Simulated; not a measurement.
We consider Te₃As₂ (C2/m, No. 12), described by PBE-D4 (plane waves, PAW).

Run with plane-wave cutoff 500 eV, scalar-relativistic PAW data made under PBE.

Computed at the level's own relaxed cell.

Task: Estimate the volume per atom that the calculation returns.

Result: 
- volume per atom = 27.47 Å³/atom

Spin–orbit coupling is not included.

The computed numbers hold no vibrational or temperature effects.

The result took roughly 19 core-minutes.
